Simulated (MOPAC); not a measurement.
Size of the dipole moment of small inorganics of H, N, O, F and Cl, in D, species as SMILES. Set-up: no spin-orbit coupling. Semi-empirical rows: dipoles at the shared geometry.

Measured values: NIST CCCBDB, as tabulated in the package chemicals; dipoles are vibrational averages. 

The rows were drawn at random among computed neutral closed-shell members with both values; the withheld row is one of them. Species whose geometry shows other bonds than their SMILES are left out. No case is left out for the size of its miss. Left out are saddle points of the reference geometry, anions that the best level run finds unbound, excited spin states, species near biochemistry, cases with under five habitual levels, runs that failed or whose electronic state is in doubt, and table entries that another table contradicts. Sets whose x spans too little for a line are not fitted, and dipoles under 0.25 D at any level are left out.

```
case                PM6 (MOPAC) (x)  measured (y)
------------------  ---------------  ------------
N (NH3)                        2.29          1.47
OCl (HOCl)                     1.62          1.30
F (HF)                         1.37          1.82
O (H2O)                        2.12          1.85
O=[O+][O-] [ozone]             1.97          0.53
```

Question: Fit y = a + b·x by least squares, and use it to estimate the measured value for OO (H2O2), where PM6 (MOPAC) gives 1.67 D.

Answer: Means: x 1.8740, y 1.3940. Sums about the means: Sxx 0.56132, Sxy -0.12998. Slope b = Sxy/Sxx = -0.2316, intercept a = mean y - b·mean x = 1.828; the rows scatter about the line by 0.473 (root mean square). Prediction for OO (H2O2): 1.44 D. The measured value is 1.77 D, so the fit misses by -0.33 D, against -0.10 D without it. The negative slope has no physical meaning: with five rows and a scatter this large, PM6 and measured dipoles show no usable linear relation here, and the line should not be used as a correction.
